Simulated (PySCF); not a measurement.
Job for PySCF: R-B3LYP/6-31G* on C2H3N (SMILES CC#N), a point of a bond scan (R = 1.164 Å).

```python
from pyscf import gto, scf, dft, mp
from pyscf.data.elements import chemcore

mol = gto.M(
    atom='''
    C    -1.17369403    0.01011984   -0.01999254
    C    -0.01038669    0.00008955   -0.00017692
    N     1.13875194   -0.00981857    0.01939734
    H    -1.54391131   -0.74150014   -0.71755971
    H    -1.56810199   -0.20775440    0.97276452
    H    -1.53551495    0.98932653   -0.33437015
    ''',
    basis='6-31g*',
    cart=True,
    charge=0, spin=0, verbose=3, max_memory=1800)
mf = dft.RKS(mol, xc='b3lyp')
mf.conv_tol = 1e-8
mf.max_cycle = 100
mf.kernel()
if not mf.converged:
    mf = mf.newton().run(mf.mo_coeff, mf.mo_occ)
```

Program output:

```
converged SCF energy = -132.655337132695
```

The calculation finished and met its thresholds.

Cost: very roughly 2.4 core-seconds.
